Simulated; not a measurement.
A made-up structure of C$_{3}$H$_{4}$N (charge -1), singlet:

```json
{"atom": "C1", "x (Å)": "-0.4985", "y (Å)": "1.7176", "z (Å)": "-0.1885"}
{"atom": "C2", "x (Å)": "-0.4440", "y (Å)": "0.3861", "z (Å)": "-0.0451"}
{"atom": "C3", "x (Å)": "0.5690", "y (Å)": "-1.7396", "z (Å)": "0.4215"}
{"atom": "N4", "x (Å)": "-0.5007", "y (Å)": "-0.8882", "z (Å)": "0.0774"}
{"atom": "H5", "x (Å)": "-0.3708", "y (Å)": "2.2061", "z (Å)": "-1.1567"}
{"atom": "H6", "x (Å)": "-0.7044", "y (Å)": "2.3869", "z (Å)": "0.6495"}
{"atom": "H7", "x (Å)": "1.5323", "y (Å)": "-1.3800", "z (Å)": "0.1639"}
{"atom": "H8", "x (Å)": "0.4468", "y (Å)": "-2.7248", "z (Å)": "0.0498"}
```

It is relaxed with PBE-D4/def2-SVPD and then PBE0-D4/def2-TZVPD. Atoms count as bonded within 1.22 times the sum of their covalent radii (H–H: 0.88 Å). The end point is not checked to be a true minimum.

Problem. Does its bonding change? (A judgement: the text doesn't fix the answer.)

Solution. The calculation gives: No: no bond forms or breaks.

Where it ends: The first stage lowers the energy by 0.44 eV in 20 steps. It ends as C₃H₄N ([CH2][C][N][CH2]), total charge -1:
```
8
angstrom
C -0.4861 1.6160 -0.2367
C -0.3227 0.3773 -0.7270
C 0.5199 -1.5975 0.2811
N -0.3782 -0.7928 -0.2007
H -0.4427 2.4951 -0.8747
H -0.6729 1.8026 0.8314
H 1.5837 -1.3365 0.3127
H 0.2285 -2.6002 0.5858
```

Labels in which every atom is bracketed show which atoms are joined, not bond orders.

For scale, one of the runs: PBE0-D4/def2-TZVPD relaxation, 184 basis functions, launched by `dft run in.yaml --threads 2 --pin off --events-out ev --progress --plain --max-ram 4352MiB`. Hardware: 2 CPU threads of an Arm Neoverse V2, shared host. Wall time about 31 s.
